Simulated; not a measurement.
Input file:

```yaml
crystal:
  periodic: [false, false, false]
  atoms:
    - {symbol: As, position_ang: [-0.000607, -0.028458, 0.000850]}
    - {symbol: H, position_ang: [-0.001440, 1.028005, -1.096198]}
    - {symbol: H, position_ang: [0.046524, 1.087305, 1.032989]}
basis:
  gaussian: {orbitals: cc-pVDZ}
magnetization: {spin_polarized: false, initial_magnetization: 1}
correlation: {method: bccd, electrons: outside_noble_gas}
```

```sh
$ dft run in.yaml --threads 1 --pin off --events-out ev --progress --plain --max-ram 2393MiB
```

Log:

```
416 factors; integrals over basis functions are off by at most 1.1e-3 eV
mean field evaluation 1: about -60825.5112 eV, gradient 6.8e0 eV
mean field evaluation 2: about -60825.5121 eV, gradient 6.8e0 eV
mean field evaluation 4: about -60825.7857 eV, gradient 4.2e-1 eV
mean field evaluation 8: about -60825.7867 eV, gradient 1.3e-6 eV
mean field evaluation 16: about -60822.5506 eV, gradient 1.0e0 eV
mean field evaluation 32: about -60822.5683 eV, gradient 3.7e-4 eV
mean field -60825.78673819 eV, -2235.3064334293 hartree, gradient 8.5e-6 eV, S^2 0.750000; 1 other end points of the search recorded, 0 dependent functions left out
determinant -60825.78673819 eV, -2235.3064334293 hartree, with singles and doubles -60829.23278189 eV, -2235.4330731997 hartree
determinant -60822.56834711 eV, -2235.1881597387 hartree, with singles and doubles -60826.11367308 eV, -2235.3184480652 hartree
14 core orbitals not correlated: weight in the atoms' cores, before any rotation towards them, 1.000 or more for the frozen orbitals, at most 0.000 for the correlated occupied ones
reference -60825.78673819 eV, -2235.3064334293 hartree; 4, 3 occupied and 19, 20 virtual orbitals, 416 factors
second order -2.73050047 eV of doubles, -0.06304768 eV of singles
cycle   1  -3.44658176 eV  change   -5.4e-4 eV  update   1.9e-3
cycle   2  -3.44599399 eV  change    5.9e-4 eV  update   8.0e-4
cycle   3  -3.44571766 eV  change    2.8e-4 eV  update   3.7e-4
cycle   4  -3.44575243 eV  change   -3.5e-5 eV  update   1.3e-4
cycle   5  -3.44574987 eV  change    2.6e-6 eV  update   4.1e-5
cycle   6  -3.44574799 eV  change    1.9e-6 eV  update   1.2e-5
cycle   7  -3.44575007 eV  change   -2.1e-6 eV  update   3.9e-6
Total energy: -60829.23248825 eV, -2235.4330624087 hartree
```

Ran on 1 thread of Intel Xeon Platinum 8259CL, shared host: 1.3 s wall, 0.19 GiB peak host memory.
